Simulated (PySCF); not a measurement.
Calculation: PySCF with B3LYP-D3(BJ)/def2-TZVP // B3LYP-D3(BJ)/def2-SVP. All species are isolated molecules in the gas phase. B3LYP has the VWN-RPA correlation part, as in Gaussian. 

Reference species (SMILES): `c1ccncc1` (neutral, multiplicity 1).

```
Quantity         Result
-------------  --------
dipole moment    2.22 D
HOMO–LUMO gap   6.10 eV
HOMO           -7.16 eV
```

Changed species: `N` (free base NH3; the reference has free base pyridine).

Question: Predict the effect on the dipole moment, HOMO–LUMO gap and HOMO.

Answer: the dipole moment falls by 0.44 D, to 1.78 D; the HOMO–LUMO gap goes up by 1.93 eV, to 8.03 eV; the HOMO falls by 0.29 eV, to -7.45 eV.
